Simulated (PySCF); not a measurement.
Gas-phase reaction: 3 t-C₂H₂Cl₂ + CH₄ = 3 CH₂Cl₂ + 2 C₂H₂ (acetylene)

Energies from PySCF (xtb for GFN2), thermal terms from the rigid-rotor harmonic-oscillator model, ideal gas at 1 bar. † marks an energy on the PBE0/def2-TZVP geometry and frequencies; other levels use their own. MP2 and CCSD(T) freeze the core. 6-31G* has spherical d functions here. All species are closed-shell singlets. MP2 isn't extrapolated to the basis-set limit. CCSD(T) isn't extrapolated to the basis-set limit.

```csv
level,"ΔH°(298 K), kJ"
BLYP/def2-TZVP†,248
CCSD(T)/def2-SVP†,281
GFN2-xTB,324
HF/6-31G*,(withheld)
HF/def2-TZVP†,(withheld)
MP2/def2-SVP†,272
MP2/def2-TZVPP†,241
PBE/def2-SVP,326
PBE0/def2-TZVP,(withheld)
r2SCAN/def2-TZVP†,(withheld)
ωB97M-V/def2-TZVP†,253
```

Some entries are withheld; supply them.


- HF/6-31G*, ΔH°(298 K), kJ: 243
- HF/def2-TZVP†, ΔH°(298 K), kJ: 208
- PBE0/def2-TZVP, ΔH°(298 K), kJ: 290
- r2SCAN/def2-TZVP†, ΔH°(298 K), kJ: 289
